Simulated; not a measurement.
Born–Oppenheimer molecular dynamics of BH8NSi (11 atoms, charge 0, multiplicity 1). It starts at the highest image of a converged band. Of that band: Neighbouring images differ by up to 1.7 eV, so the band resolves the path poorly. A vibrational analysis at the climbing image gives one clearly imaginary mode, 1366i cm⁻¹: a first-order saddle point.

Level of theory: RKS r2SCAN-D4/6-31G*.

```json
{
 "ensemble": "NVE (velocity Verlet)",
 "time step": "0.5 fs",
 "steps asked": "200",
 "starting velocities drawn for": "100 K",
 "seed": "11605"
}
```

Frames 2.5 fs apart, positions in Å.

Velocities at 5 fs (Å/ps):

```
B -0.90 -2.01 2.22
N 0.92 -2.30 -0.41
H 13.12 12.71 3.67
H 0.45 -6.10 -7.47
H 0.51 6.69 6.31
H -9.28 -0.17 -6.90
Si -0.12 0.78 0.49
H 3.51 0.95 -10.60
H 0.98 2.99 3.78
H 0.44 -12.04 0.54
H -9.42 26.74 -21.03
```

```xyz
11
Properties=species:S:1:pos:R:3 time_fs=5 energy_less_start_eV=-0.010 T=109
B 0.195 0.336 0.494
N -0.132 -0.469 1.798
H -0.924 -1.089 1.812
H 0.632 -0.813 2.364
H 1.370 0.525 0.345
H -0.529 0.103 -0.418
Si -0.364 2.483 0.737
H -1.834 2.833 0.801
H 0.359 3.303 1.727
H 0.092 2.822 -0.649
H -0.429 0.945 1.523
11
Properties=species:S:1:pos:R:3 time_fs=7.5 energy_less_start_eV=-0.121 T=205
B 0.192 0.328 0.502
N -0.128 -0.475 1.797
H -0.910 -1.073 1.817
H 0.637 -0.827 2.346
H 1.371 0.547 0.358
H -0.550 0.103 -0.442
Si -0.365 2.486 0.737
H -1.818 2.835 0.776
H 0.366 3.313 1.740
H 0.095 2.791 -0.642
H -0.447 1.039 1.466
11
Properties=species:S:1:pos:R:3 time_fs=10 energy_less_start_eV=-0.288 T=347
B 0.187 0.313 0.516
N -0.120 -0.481 1.793
H -0.940 -1.095 1.815
H 0.653 -0.844 2.331
H 1.363 0.583 0.364
H -0.554 0.116 -0.457
Si -0.367 2.490 0.738
H -1.800 2.840 0.757
H 0.374 3.323 1.750
H 0.104 2.755 -0.631
H -0.453 1.182 1.390
11
Properties=species:S:1:pos:R:3 time_fs=12.5 energy_less_start_eV=-0.257 T=322
B 0.179 0.286 0.536
N -0.112 -0.490 1.786
H -0.941 -1.107 1.808
H 0.668 -0.868 2.314
H 1.337 0.628 0.369
H -0.532 0.145 -0.447
Si -0.369 2.500 0.737
H -1.799 2.856 0.741
H 0.376 3.325 1.747
H 0.125 2.716 -0.626
H -0.451 1.297 1.317
11
Properties=species:S:1:pos:R:3 time_fs=15 energy_less_start_eV=-0.514 T=540
B 0.171 0.250 0.563
N -0.105 -0.504 1.776
H -0.898 -1.100 1.797
H 0.673 -0.894 2.290
H 1.295 0.675 0.376
H -0.503 0.183 -0.420
Si -0.371 2.520 0.733
H -1.816 2.888 0.727
H 0.375 3.324 1.731
H 0.158 2.674 -0.631
H -0.455 1.265 1.305
11
Properties=species:S:1:pos:R:3 time_fs=17.5 energy_less_start_eV=-0.537 T=561
B 0.166 0.211 0.592
N -0.093 -0.522 1.765
H -0.886 -1.122 1.788
H 0.676 -0.921 2.269
H 1.251 0.709 0.391
H -0.491 0.210 -0.403
Si -0.375 2.547 0.727
H -1.835 2.935 0.714
H 0.378 3.332 1.714
H 0.197 2.635 -0.640
H -0.477 1.161 1.340
11
Properties=species:S:1:pos:R:3 time_fs=20 energy_less_start_eV=-0.514 T=543
B 0.165 0.176 0.615
N -0.080 -0.549 1.759
H -0.904 -1.171 1.782
H 0.695 -0.953 2.263
H 1.222 0.718 0.417
H -0.500 0.207 -0.399
Si -0.380 2.575 0.721
H -1.833 2.992 0.698
H 0.392 3.357 1.706
H 0.232 2.603 -0.641
H -0.525 1.148 1.375
11
Properties=species:S:1:pos:R:3 time_fs=22.5 energy_less_start_eV=-0.858 T=837
B 0.166 0.150 0.624
N -0.069 -0.591 1.761
H -0.888 -1.199 1.781
H 0.717 -0.984 2.269
H 1.220 0.703 0.454
H -0.519 0.170 -0.390
Si -0.386 2.602 0.714
H -1.810 3.062 0.677
H 0.412 3.399 1.701
H 0.256 2.580 -0.628
H -0.592 1.266 1.386
11
Properties=species:S:1:pos:R:3 time_fs=25 energy_less_start_eV=-1.032 T=987
B 0.170 0.131 0.623
N -0.060 -0.644 1.769
H -0.856 -1.224 1.788
H 0.727 -1.008 2.282
H 1.242 0.669 0.499
H -0.539 0.109 -0.360
Si -0.393 2.631 0.709
H -1.778 3.151 0.644
H 0.427 3.445 1.684
H 0.269 2.564 -0.606
H -0.663 1.438 1.381
11
Properties=species:S:1:pos:R:3 time_fs=27.5 energy_less_start_eV=-1.140 T=1080
B 0.175 0.112 0.619
N -0.047 -0.700 1.776
H -0.865 -1.293 1.808
H 0.734 -1.028 2.314
H 1.271 0.625 0.545
H -0.564 0.042 -0.316
Si -0.400 2.665 0.703
H -1.751 3.267 0.597
H 0.432 3.488 1.646
H 0.275 2.552 -0.590
H -0.746 1.530 1.413
11
Properties=species:S:1:pos:R:3 time_fs=30 energy_less_start_eV=-1.299 T=1217
B 0.183 0.087 0.620
N -0.035 -0.755 1.779
H -0.868 -1.372 1.837
H 0.743 -1.046 2.366
H 1.290 0.578 0.584
H -0.598 -0.016 -0.277
Si -0.407 2.704 0.697
H -1.727 3.405 0.532
H 0.432 3.528 1.596
H 0.280 2.538 -0.589
H -0.840 1.515 1.490
11
Properties=species:S:1:pos:R:3 time_fs=32.5 energy_less_start_eV=-1.299 T=1217
B 0.192 0.051 0.630
N -0.024 -0.812 1.777
H -0.821 -1.422 1.869
H 0.731 -1.054 2.421
H 1.292 0.537 0.607
H -0.632 -0.054 -0.248
Si -0.415 2.745 0.691
H -1.689 3.549 0.455
H 0.442 3.573 1.548
H 0.282 2.516 -0.600
H -0.917 1.499 1.550
```

Of the whole run (100 fs, mean temperature of the second half 1537 K): The conserved energy stayed within 0.15 meV per atom of its start (net change 0.023 meV per atom), so the integration is sound. The kinetic energy rose, since the run started high on the potential surface and went downhill. It ends in pieces (BH4N + H4Si), so much of that is their flight and rotation, not heat. A run of 0.1 ps of so small a system gives no equilibrium averages. The orbitals stay closed-shell, which can raise the energy where a bond breaks towards radicals; this wasn't checked here.

Run time: 3.9 min on 1 thread of AMD EPYC 9R45 96-Core Processor (Zen 5) (shared host), peak memory 0.15 GiB.
